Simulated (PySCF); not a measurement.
Isomers of C4H8S, one conformer each; single-point electronic energies without zero-point terms and without any empirical dispersion term.

All values: wB97X-D/pcSseg-2 (PySCF, non-relativistic), each on one gas-phase PBE0-D3(BJ)/def2-TZVP geometry that isn't relaxed in the solvent. The solvent is an IEF-PCM continuum (van der Waals radii × 1.2). Only the electrostatic response of the medium enters.

```
              isomer  relative energy, gas (kJ/mol)  dipole (D)
`C[C@H]1[C@@H](S1)C`                            0.0        2.27
         `CC1(C)CS1`                            2.5        2.22
          `C(SC=C)C`                           34.4        1.30
```

Problem. How do the relative energies look in chloroform (ε = 4.711)?

Solution. 
| isomer | relative energy, solvent (kJ/mol) | E(solvent) − E(gas) (kJ/mol) | dipole in solvent (D) |
| --- | --- | --- | --- |
| `C[C@H]1[C@@H](S1)C` | 0.0 | -10.1 | 2.99 |
| `CC1(C)CS1` | 2.7 | -9.9 | 2.92 |
| `C(SC=C)C` | 34.6 | -9.9 | 1.67 |

The order is unchanged. Conformers: `[CH2:1]=[CH:2][S:3][CH2:4][CH3:5]` with C1–C2–S3–C4 -3°, C2–S3–C4–C5 -77°. `C[C@H]1[C@@H](S1)C` gains most from the continuum, and it has the largest gas-phase dipole. The gains span 0.2 kJ/mol, the gas-phase energies 34.4 kJ/mol.

Cost: 6 timed runs behind this (wB97X-D/pcSseg-2 NMR shielding; inputs of 13 atoms) took 34 to 58 s of wall time each (median 44 s), on one thread of Arm Neoverse V1 or Intel Xeon 6975P-C. The hosts were shared with other jobs, which can slow a run.
